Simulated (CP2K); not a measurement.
**SiO2 (silicon dioxide molecule) at AM1**

Aim: the energy change on altering one bond length of SiO2 (silicon dioxide molecule) at AM1, from 2 runs. 

Program for the calculation: CP2K 2026.2.

9 further runs of the same task are left out: 7 that didn't finish, 2 set aside as unsound or not needed.

### 1 The molecule

SiO2: 3 atoms, total charge 0, spin state singlet. As SMILES, `O=[Si]=O`. The coordinates come from a PBE0-D4/def2-TZVP relaxation.

Bond lengths: O1–Si2 1.506 Å, Si2–O3 1.506 Å. Angles: O1–Si2–O3 180.0°.

### 2 The energy at AM1

calc.inp reads:

```
&global
  project calc
  run_type ENERGY
  print_level MEDIUM
&end global

&force_eval
  method QUICKSTEP
  &dft
    charge 0
    multiplicity 1
    &qs
      method AM1
      eps_default 1.0E-10
      &se
        &coulomb
          cutoff [angstrom] 50
          rc_range [angstrom] 0
        &end coulomb
        &exchange
          cutoff [angstrom] 50
          rc_range [angstrom] 0
        &end exchange
      &end se
    &end qs
    ! no periodic images
    &poisson
      periodic NONE
      poisson_solver ANALYTIC
    &end poisson
    &scf
      scf_guess ATOMIC
      eps_scf 1.0E-06
      max_scf 150
      added_mos 4
      &diagonalization
        algorithm STANDARD
      &end diagonalization
      &mixing
        method DIRECT_P_MIXING
        alpha 0.4
      &end mixing
    &end scf
    ! extra output
    &print
      &moments
        periodic F
        reference COM
        max_moment 1
      &end moments
      &mo ON
        energies T
        occupation_numbers T
        ndigits 6
        &each
          qs_scf 0
        &end each
        add_last NUMERIC
      &end mo
      &hirshfeld OFF
      &end hirshfeld
    &end print
  &end dft
  ! structure
  &subsys
    &cell
      abc [angstrom] 17.4 18.5 17
      periodic NONE
    &end cell
    &coord
      SCALED T
      O    0.54009943   0.56646514   0.53051529
      Si   0.49999943   0.50000027   0.50000000
      O    0.45990057   0.43353486   0.46948471
    &end coord
  &end subsys
&end force_eval
```

The run is started by

```bash
$ OMP_NUM_THREADS=1 cp2k.psmp calc.inp > calc.out
```

The program printed:

```text
CP2K| version string:                                       CP2K version 2026.2
[...]
 GLOBAL| Method name                                                        CP2K
[...]
 GLOBAL| Run type                                                         ENERGY
[...]
                             - Atoms:                                          3
[...]
                             - Spherical basis functions:                     12
[...]
 Number of electrons:                                                         16
[...]
     1 P_Mix/Diag. 0.40E+00    0.0     0.69502172       -23.8001134362 -2.38E+01
[...]
    14 DIIS/Diag.  0.58E-06    0.0     0.00000082       -26.5970811117 -1.31E-10
  *** SCF run converged in    14 steps ***
  Core-core repulsion energy [eV]:                            540.22431372424353
  Core Hamiltonian energy [eV]:                             -1239.96883933835079
  Two-electron integral energy [eV]:                          -47.99771596282690
  Electronic energy [eV]:                                   -1263.96769731976428
  Total energy [eV]:                                         -723.74338359552075
  Atomic reference energy [eV]:                               721.06646184564011
  Heat of formation [kcal/mol]:                               -61.73128694633376
[...]
 SE_DIPOLE| Moment [Debye]          0.00006866      -0.00003291       0.00000055
 SE_DIPOLE| Derivative [a.u.]       0.00000000       0.00000000       0.00000000
 ENERGY| Total FORCE_EVAL ( QS ) energy [hartree]            -26.597081111740021
[...]
```

Run time: 0.26 s. Hardware: 1 thread of Arm Neoverse V1, shared host.

### 3 The distorted shape

mol.inp reads:

```
&GLOBAL
  PROJECT mol
  RUN_TYPE ENERGY
  PRINT_LEVEL MEDIUM
&END GLOBAL
&FORCE_EVAL
  METHOD Quickstep
  &DFT
    CHARGE 0
    MULTIPLICITY 1
    &QS
      METHOD AM1
      EPS_DEFAULT 1.0E-10
      &SE
        &COULOMB
          CUTOFF [angstrom] 50
          RC_RANGE [angstrom] 0
        &END COULOMB
        &EXCHANGE
          CUTOFF [angstrom] 50
          RC_RANGE [angstrom] 0
        &END EXCHANGE
      &END SE
    &END QS
    &POISSON
      PERIODIC NONE
      POISSON_SOLVER ANALYTIC
    &END POISSON
    &SCF
      SCF_GUESS ATOMIC
      EPS_SCF 1.0E-06
      MAX_SCF 150
      ADDED_MOS 4
      &DIAGONALIZATION
        ALGORITHM STANDARD
      &END DIAGONALIZATION
      &MIXING
        METHOD DIRECT_P_MIXING
        ALPHA 0.4
      &END MIXING
    &END SCF
    &PRINT
      &MOMENTS
        PERIODIC F
        REFERENCE COM
        MAX_MOMENT 1
      &END MOMENTS
      &MO ON
        ENERGIES T
        OCCUPATION_NUMBERS T
        NDIGITS 6
        &EACH
          QS_SCF 0
        &END EACH
        ADD_LAST NUMERIC
      &END MO
      &HIRSHFELD OFF
      &END HIRSHFELD
    &END PRINT
  &END DFT
  &SUBSYS
    &CELL
      ABC [angstrom] 17.6 18.8 17.2
      PERIODIC NONE
    &END CELL
    &COORD
      SCALED T
      O    0.54559003   0.57521455   0.53468424
      Si   0.49405315   0.49019024   0.49547622
      O    0.45440997   0.42478545   0.46531576
    &END COORD
  &END SUBSYS
&END FORCE_EVAL
```

The run is started by

```bash
$ OMP_NUM_THREADS=1 cp2k.psmp -i mol.inp -o mol.out
```

The program printed:

```text
CP2K| version string:                                       CP2K version 2026.2
[...]
 GLOBAL| Method name                                                        CP2K
[...]
 GLOBAL| Run type                                                         ENERGY
[...]
                             - Atoms:                                          3
[...]
                             - Spherical basis functions:                     12
[...]
 Number of electrons:                                                         16
[...]
     1 P_Mix/Diag. 0.40E+00    0.0     0.75820515       -24.0012068701 -2.40E+01
[...]
    18 DIIS/Diag.  0.29E-06    0.0     0.00000051       -26.5153454807 -1.27E-11
  *** SCF run converged in    18 steps ***
  Core-core repulsion energy [eV]:                            485.67295988718121
  Core Hamiltonian energy [eV]:                             -1225.35092050892627
  Two-electron integral energy [eV]:                           36.31743331450404
  Electronic energy [eV]:                                   -1207.19220385167432
  Total energy [eV]:                                         -721.51924396449306
  Atomic reference energy [eV]:                               721.06646184564011
  Heat of formation [kcal/mol]:                               -10.44140453650878
[...]
 SE_DIPOLE| Moment [Debye]          0.96831741       1.70630636       0.71988963
 SE_DIPOLE| Derivative [a.u.]       0.00000000       0.00000000       0.00000000
 ENERGY| Total FORCE_EVAL ( QS ) energy [hartree]            -26.515345480698535
[...]
```

Wall time 0.26 s (1 thread of Arm Neoverse V1, shared host).

### 4 Summary of results

Level: AM1.

| quantity | value |
| --- | --- |
| first shape: total energy | -26.59708 Eh |
| first shape: dipole moment | 0.00 D |
| first shape: HOMO energy | -11.62 eV |
| first shape: LUMO energy | -0.08 eV |
| first shape: HOMO–LUMO gap | 11.54 eV |
| first shape: heat of formation | -61.7 kcal/mol |
| distorted shape: total energy | -26.51535 Eh |
| distorted shape: dipole moment | 2.09 D |
| distorted shape: HOMO energy | -10.41 eV |
| distorted shape: LUMO energy | -1.10 eV |
| distorted shape: HOMO–LUMO gap | 9.30 eV |
| distorted shape: heat of formation | -10.4 kcal/mol |
| energy change with the O1–Si2 bond stretched from 1.506 to 1.958 Å | 2.224 eV |

What this shows: With the O1–Si2 bond stretched from 1.506 to 1.958 Å the energy rises by 2.22 eV (51 kcal/mol). The first shape isn't relaxed at this level, so the change isn't measured from a minimum.
